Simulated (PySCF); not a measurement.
# CH4N (SMILES [CH2]N) at UHF/ccECP-cc-pVDZ (core potential)

What is the vertical ionisation energy of CH4N at UHF/ccECP-cc-pVDZ (core potential)? Input form: a Python script.

The calculation is run with PySCF 2.14.0.

### 1 The system as given

CH4N: 6 atoms, total charge 0, spin state doublet. SMILES: `[CH2]N`. The shape is that of a PBE0-D4/def2-TZVP optimisation. This is one conformer, not always the lowest.

Bond lengths: C1–N2 1.386 Å, C1–H3 1.082 Å, C1–H4 1.082 Å, N2–H5 1.008 Å, N2–H6 1.008 Å. Angles: C1–N2–H5 115.5°, C1–N2–H6 115.5°, N2–C1–H3 116.9°, N2–C1–H4 116.8°, H5–N2–H6 111.4°, H3–C1–H4 118.6°.

### 2 A single-point energy at UHF/ccECP-cc-pVDZ (core potential)

Input file input.xyz:

```xyz
6
CH4N
C     -0.319900    -0.571400    -0.195400
N      0.368400     0.544400     0.254100
H     -1.285500    -0.763000     0.252600
H      0.275200    -1.412900    -0.523600
H      1.200400     0.778600    -0.264400
H     -0.196500     1.360300     0.430400
```

Input file calc.py:

```python
from pyscf import gto, scf

molecule = gto.M(
    atom='input.xyz',
    max_memory=1860,
    verbose=3,
    spin=1,
    ecp={'C': 'ccecp', 'N': 'ccecp', 'H': 'ccecp'},
    basis='ccecp-cc-pvdz',
)

mf = scf.UHF(molecule)
mf.conv_tol = 1e-10
mf.kernel()
if not mf.converged:
    mf = mf.newton().run(mf.mo_coeff, mf.mo_occ)

energy = mf.e_tot
print(f'total energy: {energy:.8f} hartree')
```

The run is started by

```sh
$ OMP_NUM_THREADS=1 python calc.py
```

The program printed:

```text
converged SCF energy = -17.4829901952223  <S^2> = 0.76091548  2S+1 = 2.0108859
total energy: -17.48299020 hartree
```

It took 1.5 s on 1 thread of Arm Neoverse V1, shared host; peak memory 0.12 GiB.

### 3 The singlet cation, same level

input.xyz is that of step 2.

Input file input.py:

```python
from pyscf import gto

molecule = gto.M(
    atom='input.xyz',
    ecp={'C': 'ccecp', 'N': 'ccecp', 'H': 'ccecp'},
    verbose=3,
    charge=1,
    basis='ccecp-cc-pvdz',
    max_memory=1860,
)

myscf = molecule.RHF()
myscf.conv_tol = 1e-10
myscf.kernel()
if not myscf.converged:
    myscf = myscf.newton().run(myscf.mo_coeff, myscf.mo_occ)

e_final = myscf.e_tot
print('Final energy', e_final)
```

The run is started by

```sh
$ OMP_NUM_THREADS=1 python input.py
```

The program printed:

```text
converged SCF energy = -17.2417641266539
Final energy -17.241764126653862
```

Run time: 1.6 s. Hardware: 1 thread of Arm Neoverse V1, shared host; peak memory 0.12 GiB.

### 4 Results

At UHF/ccECP-cc-pVDZ (core potential):

| quantity | value |
| --- | --- |
| doublet CH4N: total energy | -17.48299 Eh |
| doublet CH4N: dipole moment | 1.04 D |
| doublet CH4N: HOMO energy (highest over α and β) | -7.84 eV |
| doublet CH4N: LUMO energy (lowest over α and β) | 5.05 eV |
| doublet CH4N: ⟨S²⟩ | 0.761 |
| singlet cation: total energy | -17.24176 Eh |
| singlet cation: HOMO energy | -20.70 eV |
| singlet cation: LUMO energy | -5.29 eV |
| singlet cation: HOMO–LUMO gap | 15.40 eV |
| vertical ionisation energy (to the singlet cation) | 6.564 eV |

What this shows: The vertical ionisation energy comes to 6.56 eV (151 kcal/mol). 
